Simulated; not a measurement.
in.yaml

```yaml
crystal:
  periodic: [false, false, false]
  atoms:
    - {symbol: Al, position_ang: [0.000000, 0.000000, 0.000000]}
    - {symbol: P, position_ang: [0.000000, 0.000000, 1.902000]}
basis:
  gaussian: {orbitals: 6-31G, fitting: {mean_field: def2-universal-jkfit}}
total_charge: 1
magnetization: {spin_polarized: false, initial_magnetization: 1}
correlation: {method: caspt2, electrons: outside_noble_gas}
output: {forces: true}
```

```sh
$ dft run in.yaml --threads 1 --pin off --events-out ev --progress --plain --max-ram 2393MiB
```

Q: One thing in this input was set wrong on purpose, beside settings that are merely unusual. What is the gravest fault, and what does the program do?

A: A method name that the input doesn't accept. How the run ends: refused.
```
Error: YAML parse error: error: line 10 column 23: unknown variant `caspt2`, expected one of mp2, rpa, ccsd, ccsd_t, bccd, bccd_t, ccsdt, ccsdt_q, ccsdt_q_b, ccsdtq, fci, sc_nevpt2, fic_nevpt4_sd, fic_mrcisd_q, fic_mrcisd_q_relaxed
  --> <input>:10:23
   |
 8 | total_charge: 1
 9 | magnetization: {spin_polarized: false, initial_magnetization: 1}
10 | correlation: {method: caspt2, electrons: outside_noble_gas}
   |                       ^ unknown variant `caspt2`, expected one of mp2, rpa, ccsd, ccsd_t, bccd, bccd_t, ccsdt, ccsdt_q, ccsdt_q_b, ccsdtq, fci, sc_nevpt2, fic_nevpt4_sd, fic_mrcisd_q, fic_mrcisd_q_relaxed
11 | output: {forces: true}
   |
```

The CCSD(T)/6-31G run behind this (2 atoms in its input) lasted 0.03 s of wall time on one thread of Arm Neoverse V2. The host was shared, and the program was a development build.
